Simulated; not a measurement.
Input:

Input:
```yaml
crystal:
  periodic: [false, false, false]
  atoms:
    - {symbol: N, position_ang: [-0.00000000, -0.00000000, -0.55206952]}
    - {symbol: N, position_ang: [0.00000000, 0.00000000, 0.55206952]}
basis:
  gaussian:
    orbitals: STO-3G
total_charge: 1
magnetization: {spin_polarized: true, initial_magnetization: 1}
correlation: {method: ccsd_t, electrons: outside_noble_gas}
```

Q: Which total energy does the run end on?

A: -107.16482 Eh (CCSD(T)/STO-3G). The basis has 10 functions. The reference for this N2+ doublet is the symmetric UHF solution (⟨S²⟩ = 0.763), a saddle point; a lower, spin-contaminated UHF solution (⟨S²⟩ = 1.15) exists. The run flags the result as in doubt: full CI with the same frozen core lies 0.117 eV lower.
